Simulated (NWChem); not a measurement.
System meant: C4H6; SMILES C1=CCC1

Here is an NWChem input.

```
start job
memory heap 200 mb stack 900 mb global 1100 mb
geometry units angstroms noautosym nocenter noautoz
  C      0.000000     0.676902     0.816632
  C      0.000000    -0.676902     0.816632
  C      0.000000    -0.784878    -0.697061
  C      0.000000     0.784878    -0.697061
  H      0.000000     1.436837     1.614606
  H      0.000000    -1.436837     1.614606
  H      0.899914    -1.253381    -1.150693
  H     -0.899914    -1.253381    -1.150693
  H     -0.899914     1.253381    -1.150693
  H      0.899914     1.253381    -1.150693
end
basis spherical
  C library 6-31g*
  H library 6-31g*
end
dft
  xc xtpss03 ctpss03
  iterations 150
end
property
  shielding 4 1 3 5 7
end
task dft property
```

End of the output:

```
 Vector   18  Occ=0.000000D+00  E= 1.196325D-01
              MO Center= -9.4D-08,  9.1D-08,  1.0D+00, r^2= 4.5D+00
   Bfn.  Coefficient  Atom+Function         Bfn.  Coefficient  Atom+Function
  ----- ------------  ---------------      ----- ------------  ---------------
     6      1.339971   1 C  s                20      1.339971   2 C  s
    58     -1.075889   5 H  s                60     -1.075889   6 H  s
    34     -0.583642   3 C  s                48     -0.583642   4 C  s
     8      0.533106   1 C  py               22     -0.533105   2 C  py
    37     -0.431635   3 C  pz               51     -0.431635   4 C  pz

 center of mass
 --------------
 x =   0.00000000 y =   0.00000000 z =   0.05193616

 moments of inertia (a.u.)
 ------------------
         266.024003719871           0.000000000000           0.000000000000
           0.000000000000         148.139158714956           0.000000000000
           0.000000000000           0.000000000000         141.201959334696

     Multipole analysis of the density
     ---------------------------------

     L   x y z        total         alpha         beta         nuclear
     -   - - -        -----         -----         ----         -------
     0   0 0 0     -0.000000    -15.000000    -15.000000     30.000000

     1   1 0 0      0.000000      0.000000      0.000000      0.000000
     1   0 1 0     -0.000000     -0.000000     -0.000000      0.000000
     1   0 0 1     -0.051295     -0.083560     -0.083560      0.115825

     2   2 0 0    -19.050915    -15.309476    -15.309476     11.568037
     2   1 1 0     -0.000000     -0.000000     -0.000000      0.000000
     2   1 0 1     -0.000000     -0.000000     -0.000000      0.000000
     2   0 2 0    -17.733097    -50.475901    -50.475901     83.218706
     2   0 1 1     -0.000000     -0.000000     -0.000000      0.000000
     2   0 0 2    -18.045242    -52.489017    -52.489017     86.932793

          -----------------------------------------
          Chemical Shielding Tensors (GIAO, in ppm)
          -----------------------------------------

 ------------------------------------------------------------------------
  xtpss03: d2 not coded                    0
 ------------------------------------------------------------------------
 ------------------------------------------------------------------------
  current input line :
    26: task dft property
 ------------------------------------------------------------------------
 ------------------------------------------------------------------------
 This error has not yet been assigned to a category
 ------------------------------------------------------------------------
 For more information see the NWChem manual at https://nwchemgit.github.io

0: xtpss03: d2 not coded:Received an Error in Communication
```

**Question.** Find the fault in this run and fix the input.

**Answer.** The program stopped with an error. Cause: this functional's second derivatives, which shieldings need, aren't coded here; the fix takes a hybrid GGA instead. This input runs:
```
start job
memory heap 200 mb stack 900 mb global 1100 mb
geometry units angstroms noautosym nocenter noautoz
  C      0.000000     0.676902     0.816632
  C      0.000000    -0.676902     0.816632
  C      0.000000    -0.784878    -0.697061
  C      0.000000     0.784878    -0.697061
  H      0.000000     1.436837     1.614606
  H      0.000000    -1.436837     1.614606
  H      0.899914    -1.253381    -1.150693
  H     -0.899914    -1.253381    -1.150693
  H     -0.899914     1.253381    -1.150693
  H      0.899914     1.253381    -1.150693
end
basis spherical
  * library 6-31g*
end
dft
  xc pbe0
  iterations 150
end
property
  shielding 4 1 3 5 7
end
task dft property
```
It converges to -155.77666 Ha (PBE0/6-31G* (spherical d), GIAO).
